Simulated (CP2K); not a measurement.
**[CF3]− (SMILES F[C-](F)F): PBE/TZV2P-MOLOPT-PBE-GTH (core potential)**

Aim: the energy change on altering one bond length of [CF3]− at PBE/TZV2P-MOLOPT-PBE-GTH (core potential), from 2 runs. 

Program for the calculation: CP2K 2026.2.

### 1 The system as given

The species is [CF3]− (4 atoms), meant as a singlet with charge -1. SMILES: `F[C-](F)F`. The shape is that of a PBE0-D4/def2-TZVPD optimisation.

Bond lengths: F1–C2 1.420 Å, C2–F3 1.420 Å, C2–F4 1.420 Å. Angles: F1–C2–F3 100.0°, F1–C2–F4 100.0°, F3–C2–F4 100.0°.

### 2 The energy at PBE/TZV2P-MOLOPT-PBE-GTH (core potential)

Input file job.inp:

```
&FORCE_EVAL
 METHOD QUICKSTEP
 &DFT
  BASIS_SET_FILE_NAME BASIS_MOLOPT_UZH
  POTENTIAL_FILE_NAME POTENTIAL_UZH
  CHARGE -1
  &QS
   METHOD GPW
   EPS_DEFAULT 1.0E-10
  &END QS
  &MGRID
   CUTOFF 400
   REL_CUTOFF 50
   NGRIDS 4
  &END MGRID
  &POISSON
   PERIODIC NONE
   POISSON_SOLVER WAVELET
  &END POISSON
  &SCF
   SCF_GUESS ATOMIC
   EPS_SCF 1.0E-06
   MAX_SCF 50
   &OT
    MINIMIZER DIIS
    PRECONDITIONER FULL_ALL
   &END OT
   &OUTER_SCF
    EPS_SCF 1.0E-06
    MAX_SCF 5
   &END OUTER_SCF
  &END SCF
  &XC
   &XC_FUNCTIONAL PBE
   &END XC_FUNCTIONAL
  &END XC
  &PRINT
   &MOMENTS
    PERIODIC F
    REFERENCE COM
    MAX_MOMENT 1
   &END MOMENTS
   &MO_CUBES
    NLUMO 3
    NHOMO -1
    WRITE_CUBE F
   &END MO_CUBES
   &HIRSHFELD OFF
   &END HIRSHFELD
  &END PRINT
 &END DFT
 &SUBSYS
  &CELL
   ABC 12.1 12.1 12.1
   PERIODIC NONE
  &END CELL
  &COORD
   SCALED T
   F    0.42180579   0.50065702   0.53361157
   C    0.51729339   0.48914463   0.46638843
   F    0.57819421   0.41196281   0.53045455
   F    0.57393802   0.58803719   0.49426446
  &END COORD
  &KIND F
   BASIS_SET TZV2P-MOLOPT-PBE-GTH-q7
   POTENTIAL GTH-PBE-q7
  &END KIND
  &KIND C
   BASIS_SET TZV2P-MOLOPT-PBE-GTH-q4
   POTENTIAL GTH-PBE-q4
  &END KIND
 &END SUBSYS
&END FORCE_EVAL

&GLOBAL
 PROJECT_NAME job
 RUN_TYPE ENERGY
 PRINT_LEVEL MEDIUM
&END GLOBAL
```

On the command line:

```console
$ OMP_NUM_THREADS=1 cp2k.psmp job.inp > job.out
```

Output:

```text
CP2K| version string:                                       CP2K version 2026.2
[...]
 GLOBAL| Method name                                                        CP2K
[...]
 GLOBAL| Run type                                                         ENERGY
[...]
 DFT| Spin restricted Kohn-Sham (RKS) calculation                            RKS
 DFT| Multiplicity                                                             1
[...]
 DFT| Charge                                                                  -1
[...]
 FUNCTIONAL| PBE:
 QS| Method:                                                                 GPW
[...]
 QS| Density cutoff [a.u.]:                                                200.0
[...]
 QS| Relative density cutoff [a.u.]:                                        25.0
[...]
                             - Atoms:                                          4
[...]
                             - Spherical basis functions:                    116
[...]
 Number of electrons:                                                         26
[...]
     1 OT DIIS     0.15E+00    3.2     0.11972644       -76.5109443912 -7.65E+01
[...]
    27 OT DIIS     0.15E+00    2.6     0.00000100       -78.4030701957 -1.40E-10
  *** SCF run converged in    27 steps ***
[...]
  Overlap energy of the core charge distribution:               0.00000000069015
  Self energy of the core charge distribution:               -206.39155438347598
  Core Hamiltonian energy:                                     58.51360231279759
  Hartree energy:                                              85.36556843176945
  Exchange-correlation energy:                                -15.89068655751651
  Total energy:                                               -78.40307019573531
[...]
                     Mulliken Population Analysis
 #  Atom  Element  Kind  Atomic population                           Net charge
       1     F        1          7.329916                             -0.329916
       2     C        2          4.010724                             -0.010724
       3     F        1          7.329979                             -0.329979
       4     F        1          7.329381                             -0.329381
 # Total charge                             26.000000                 -1.000000
[...]
  Dipole moment [Debye]
    X=  0.2195107E+00 Y=  0.3281816E+00 Z=  0.1572375E+01  Total=      1.6211885
[...]
 WARNING : did not converge in ot_eigensolver
 number of iterations          299  exceeded maximum
 current gradient / target gradient   3.2046183833670390E-004  /    1.0000000000000001E-005
[...]
 HOMO - LUMO gap [eV] :    6.509691
 ENERGY| Total FORCE_EVAL ( QS ) energy [hartree]            -78.403070195735310
[...]
```

Wall time 77 s (1 thread of Arm Neoverse V1, shared host); peak memory 1.2 GiB.

### 3 The distorted shape, same level

Input file qs.inp:

```
&FORCE_EVAL
  METHOD QUICKSTEP
  &DFT
    BASIS_SET_FILE_NAME BASIS_MOLOPT_UZH
    POTENTIAL_FILE_NAME POTENTIAL_UZH
    CHARGE -1
    &QS
      METHOD GPW
      EPS_DEFAULT 1.0E-10
    &END QS
    ! real-space grids
    &MGRID
      CUTOFF 400
      REL_CUTOFF 50
      NGRIDS 4
    &END MGRID
    &POISSON
      PERIODIC NONE
      POISSON_SOLVER WAVELET
    &END POISSON
    &SCF
      SCF_GUESS ATOMIC
      EPS_SCF 1.0E-06
      MAX_SCF 150
      ADDED_MOS 5
      &DIAGONALIZATION
        ALGORITHM STANDARD
      &END DIAGONALIZATION
      &MIXING
        METHOD BROYDEN_MIXING
        ALPHA 0.3
        NBUFFER 8
      &END MIXING
    &END SCF
    ! exchange and correlation
    &XC
      &XC_FUNCTIONAL PBE
      &END XC_FUNCTIONAL
    &END XC
    &PRINT
      &MOMENTS
        PERIODIC F
        REFERENCE COM
        MAX_MOMENT 1
      &END MOMENTS
      &MO ON
        ENERGIES T
        OCCUPATION_NUMBERS T
        NDIGITS 6
        &EACH
          QS_SCF 0
        &END EACH
        ADD_LAST NUMERIC
      &END MO
      &HIRSHFELD OFF
      &END HIRSHFELD
    &END PRINT
  &END DFT
  &SUBSYS
    ! box in angstrom
    &CELL
      ABC 12.3 12.3 12.3
      PERIODIC NONE
    &END CELL
    &COORD
      F     -1.332641     0.178892     0.215614
      C     -0.177241     0.039592    -0.597786
      F      0.670200    -1.034400     0.293700
      F      0.508159     1.236192    -0.260486
    &END COORD
    &TOPOLOGY
      &CENTER_COORDINATES
      &END CENTER_COORDINATES
    &END TOPOLOGY
    &KIND F
      BASIS_SET TZV2P-MOLOPT-PBE-GTH-q7
      POTENTIAL GTH-PBE-q7
    &END KIND
    &KIND C
      BASIS_SET TZV2P-MOLOPT-PBE-GTH-q4
      POTENTIAL GTH-PBE-q4
    &END KIND
  &END SUBSYS
&END FORCE_EVAL
&GLOBAL
  PROJECT_NAME qs
  RUN_TYPE ENERGY
  PRINT_LEVEL MEDIUM
&END GLOBAL
```

On the command line:

```console
$ OMP_NUM_THREADS=1 cp2k.psmp qs.inp > qs.out
```

Output:

```text
CP2K| version string:                                       CP2K version 2026.2
[...]
 GLOBAL| Method name                                                        CP2K
[...]
 GLOBAL| Run type                                                         ENERGY
[...]
 DFT| Spin restricted Kohn-Sham (RKS) calculation                            RKS
 DFT| Multiplicity                                                             1
[...]
 DFT| Charge                                                                  -1
[...]
 FUNCTIONAL| PBE:
 QS| Method:                                                                 GPW
[...]
 QS| Density cutoff [a.u.]:                                                200.0
[...]
 QS| Relative density cutoff [a.u.]:                                        25.0
[...]
                             - Atoms:                                          4
[...]
                             - Spherical basis functions:                    116
[...]
 Number of electrons:                                                         26
[...]
     1 NoMix/Diag. 0.30E+00    3.2     0.51639744       -78.7059129388 -7.87E+01
[...]
    20 Broy./Diag. 0.30E+00    3.3     0.00000080       -78.4016084288 -1.04E-05
  *** SCF run converged in    20 steps ***
[...]
  Overlap energy of the core charge distribution:               0.00000000046101
  Self energy of the core charge distribution:               -206.39155438347598
  Core Hamiltonian energy:                                     58.22587138929160
  Hartree energy:                                              85.57949280522904
  Exchange-correlation energy:                                -15.81541824027390
  Total energy:                                               -78.40160842876824
[...]
                     Mulliken Population Analysis
 #  Atom  Element  Kind  Atomic population                           Net charge
       1     F        1          7.304734                             -0.304734
       2     C        2          3.953705                              0.046295
       3     F        1          7.437045                             -0.437045
       4     F        1          7.304516                             -0.304516
 # Total charge                             26.000000                 -1.000000
[...]
  Dipole moment [Debye]
    X= -0.4484554E+00 Y=  0.1238936E+01 Z=  0.1013839E+01  Total=      1.6625109
 ENERGY| Total FORCE_EVAL ( QS ) energy [hartree]            -78.401608428768242
[...]
```

Wall time 66 s (1 thread of Arm Neoverse V1, shared host); peak memory 2.2 GiB.

### 4 What came out

Level: PBE/TZV2P-MOLOPT-PBE-GTH (core potential).

```
                                                              quantity         value
                                             first shape: total energy  -78.40307 Eh
                                              first shape: HOMO energy       1.75 eV
                                              first shape: LUMO energy       8.26 eV
    first shape: HOMO–LUMO gap (to an unbound level, set by the basis)       6.51 eV
                                         distorted shape: total energy  -78.40161 Eh
                                          distorted shape: HOMO energy       1.06 eV
                                          distorted shape: LUMO energy       6.43 eV
distorted shape: HOMO–LUMO gap (to an unbound level, set by the basis)       5.37 eV
     energy change with the C2–F3 bond stretched from 1.420 to 1.633 Å      0.040 eV
```

In words: With the C2–F3 bond stretched from 1.420 to 1.633 Å the energy rises by 0.04 eV (0.9 kcal/mol). The first shape isn't relaxed at this level, so the change isn't measured from a minimum. The HOMO (first shape) lies at positive energy, 1.75 eV, from the functional's self-interaction, a short basis or an electron that isn't bound; only total energies against the neutral tell. The HOMO (distorted shape) lies at positive energy, 1.06 eV, from the functional's self-interaction, a short basis or an electron that isn't bound; only total energies against the neutral tell.
